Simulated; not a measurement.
System: hcp Cd. Method: PBE (plane waves, PAW).

Run with plane-wave cutoff 520 eV, 24×24×12 k mesh (along the axes of the cell as run), Fermi–Dirac smearing of a width set by the program, scalar-relativistic PAW data made under PBE.

Computed at the level's own relaxed cell.

Hill averages of the elastic tensor: K = 40.3 GPa, G = 13.6 GPa. Volume 22.895 Å³/atom, mean atomic mass 112.411 u.

Question: Work out the density, the sound velocities of a polycrystal and the elastic Debye temperature at this level.

Answer: ρ = 1.66054 × 112.411/22.895 = 8.153 g/cm³. v_l = √[(K + 4G/3)/ρ] = 2.677 km/s and v_t = √(G/ρ) = 1.292 km/s. The mean follows from 3/v_m³ = 1/v_l³ + 2/v_t³: v_m = 1.452 km/s. Θ_D = (ħ/k_B) v_m (6π²/V)^(1/3) = 76.38 K Å s/km × 1.452 × 1.3727 Å⁻¹ = 152 K, counting all atoms of the cell.
